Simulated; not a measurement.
in.yaml

```yaml
crystal:
  periodic: [false, false, false]
  atoms:
    - {symbol: B, position_ang: [-1.510168, 0.000000, 0.000000]}
    - {symbol: H, position_ang: [-2.106902, 1.033571, 0.000000]}
    - {symbol: H, position_ang: [-2.106902, -1.033571, 0.000000]}
    - {symbol: H, position_ang: [-0.316703, 0.000000, 0.000000]}
    - {symbol: B, position_ang: [1.548832, 0.000000, 0.000000]}
    - {symbol: H, position_ang: [2.057905, 0.000000, 1.077008]}
    - {symbol: H, position_ang: [2.057905, 0.000000, -1.077008]}
basis:
  gaussian: {orbitals: cc-pVDZ, fitting: {mean_field: def2-universal-jkfit}}
magnetization: {spin_polarized: false, initial_magnetization: 1}
correlation: {method: bccd_t, electrons: outside_noble_gas, diis_vectors: 2}
accuracy: high
scf: {lower_state_search: off}
output: {forces: true}
```

```sh
$ dft run in.yaml --threads 1 --pin off --events-out ev --progress --plain --max-ram 2393MiB
```

Log:

```
these checks for a lower state are left out or cut short: starts, cluster_reference, orbital_swaps, neighbouring_geometries, increment
240 factors; integrals over basis functions are off by at most 2.7e-1 eV
mean field evaluation 1: about -1416.8522 eV, gradient 1.3e1 eV
mean field evaluation 2: about -1417.9370 eV, gradient 3.6e0 eV
mean field evaluation 4: about -1418.0601 eV, gradient 1.6e-1 eV
mean field -1418.06046797 eV, -52.1127610018 hartree, gradient 1.4e-8 eV, S^2 0.750000; 0 other end points of the search recorded, 0 dependent functions left out
2 core orbitals not correlated: weight in the atoms' cores, before any rotation towards them, 1.000 or more for the frozen orbitals, at most 0.000 for the correlated occupied ones
reference -1418.06046797 eV, -52.1127610018 hartree; 6, 5 occupied and 45, 46 virtual orbitals, 240 factors
second order -4.51231378 eV of doubles, -0.04339033 eV of singles
cycle   1  -5.46710745 eV  change   -9.1e-1 eV  update   6.3e-2
cycle   2  -5.76508567 eV  change   -3.0e-1 eV  update   2.2e-2
cycle   3  -5.77275594 eV  change   -7.7e-3 eV  update   6.5e-3
cycle   4  -5.77147969 eV  change    1.3e-3 eV  update   2.1e-3
cycle   5  -5.77123721 eV  change    2.4e-4 eV  update   7.8e-4
cycle   6  -5.77125117 eV  change   -1.4e-5 eV  update   2.4e-4
cycle   7  -5.77117885 eV  change    7.2e-5 eV  update   1.0e-4
cycle   8  -5.77113862 eV  change    4.0e-5 eV  update   4.9e-5
cycle   9  -5.77111843 eV  change    2.0e-5 eV  update   2.6e-5
cycle  10  -5.77111035 eV  change    8.1e-6 eV  update   1.4e-5
cycle  11  -5.77110781 eV  change    2.5e-6 eV  update   6.7e-6
cycle  12  -5.77110746 eV  change    3.6e-7 eV  update   3.5e-6
cycle  13  -5.77110753 eV  change   -7.8e-8 eV  update   1.8e-6
cycle  14  -5.77110767 eV  change   -1.4e-7 eV  update   9.7e-7
cycle  15  -5.77110781 eV  change   -1.4e-7 eV  update   5.4e-7
cycle  16  -5.77110791 eV  change   -9.6e-8 eV  update   3.1e-7
cycle  17  -5.77110799 eV  change   -8.6e-8 eV  update   1.7e-7
cycle  18  -5.77110802 eV  change   -2.4e-8 eV  update   9.2e-8
cycle  19  -5.77110804 eV  change   -2.3e-8 eV  update   5.1e-8
cycle  20  -5.77110805 eV  change   -9.7e-9 eV  update   3.2e-8
cycle  21  -5.77110804 eV  change    5.5e-9 eV  update   2.1e-8
cycle  22  -5.77110802 eV  change    2.4e-8 eV  update   4.2e-8
cycle  23  -5.77110802 eV  change    2.5e-9 eV  update   1.4e-8
cycle  24  -5.77110802 eV  change  -3.7e-10 eV  update   4.6e-9
cycle  25  -5.77110802 eV  change   7.2e-11 eV  update   1.9e-9
cycle  26  -5.77110802 eV  change   1.2e-10 eV  update  8.5e-10
perturbative correction -0.09412394 eV, -0.0034589909 hartree
the calculation of the forces begins
mean field evaluation 8: about -1418.0605 eV, gradient 1.4e-8 eV
Total energy: -1423.92569992 eV, -52.3283043006 hartree
Atom 0 at    -1.510168     0.000000     0.000000 Å, force    -0.849844     0.000000     0.000000 eV/Å
Atom 1 at    -2.106902     1.033571     0.000000 Å, force    -0.254531     0.373638    -0.000000 eV/Å
Atom 2 at    -2.106902    -1.033571     0.000000 Å, force    -0.254531    -0.373638    -0.000000 eV/Å
Atom 3 at    -0.316703     0.000000     0.000000 Å, force     0.181266     0.000000     0.000000 eV/Å
Atom 4 at     1.548832     0.000000     0.000000 Å, force     0.500983    -0.000000    -0.000000 eV/Å
Atom 5 at     2.057905     0.000000     1.077008 Å, force     0.338329     0.000000     0.347082 eV/Å
Atom 6 at     2.057905     0.000000    -1.077008 Å, force     0.338329     0.000000    -0.347082 eV/Å
Dipole moment:     0.025303     0.000000     0.000000 e Å
Checks for a lower state left out: starts, cluster_reference, orbital_swaps, neighbouring_geometries, increment
```

Forces (eV/Å):
```
B   -0.850  0.000  0.000
H   -0.255  0.374  0.000
H   -0.255 -0.374  0.000
H    0.181  0.000  0.000
B    0.501  0.000  0.000
H    0.338  0.000  0.347
H    0.338  0.000 -0.347
```

Ran on 1 thread of Arm Neoverse V2, shared host: 9.5 s wall, 0.27 GiB peak host memory.
